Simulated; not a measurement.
Species: C₇H₁₅, charge 0, multiplicity 2. It need not be the lowest isomer of its formula. 
Geometry from a B3LYP-D3(BJ)/def2-TZVP optimisation:
```xyz
22

C      2.8759     0.8042     0.5039
C      1.5503     0.0871     0.7515
C      0.5689     0.2632    -0.3532
C     -0.8627    -0.1846    -0.2715
C     -1.6759     0.8508     0.5404
C     -0.9819    -1.5553     0.4148
C     -1.4501    -0.2753    -1.6869
H      2.7232     1.8801     0.3962
H      3.3477     0.4421    -0.4120
H      3.5743     0.6447     1.3270
H      1.1185     0.4400     1.7008
H      1.7431    -0.9813     0.9203
H      0.8429     0.9088    -1.1813
H     -2.7236     0.5460     0.6103
H     -1.6378     1.8328     0.0658
H     -1.2852     0.9487     1.5547
H     -0.4120    -2.3136    -0.1256
H     -0.6146    -1.5236     1.4416
H     -2.0261    -1.8736     0.4453
H     -1.3806     0.6869    -2.1992
H     -0.9134    -1.0148    -2.2842
H     -2.5032    -0.5635    -1.6533
```
Charge 0, spin multiplicity 2.


Wanted: enthalpy of formation at 298 K (from the atomisation energy, B3LYP-D3(BJ)/def2-TZVP harmonic zero-point and thermal terms from the program, and the atoms' enthalpies of formation in the G2/97 table; no spin-orbit terms, and no core term in the frozen-core levels), in kcal/mol. Correlated levels leave the core frozen unless marked. UHF or UKS for open shells. Spin-orbit coupling is left out. No relativistic terms. The coupled-cluster limit lacks core correlation, which all-electron functionals hold. CBS marks a two-point X^-3 extrapolation of the correlation energy; Hartree-Fock from the larger set. The bracket is a focal-point correction in the basis named.

| level | program | enthalpy of formation at 298 K (kcal/mol) |
|---|---|---|
| HF/6-31G | unnamed code | 547.3 |

Q: What does RI-MP2/CBS(cc-pVTZ,cc-pVQZ)+[CCSD(T)-MP2]/cc-pVTZ give?

A: 0.7 kcal/mol, so HF/6-31G differs from it by 546.6 kcal/mol.
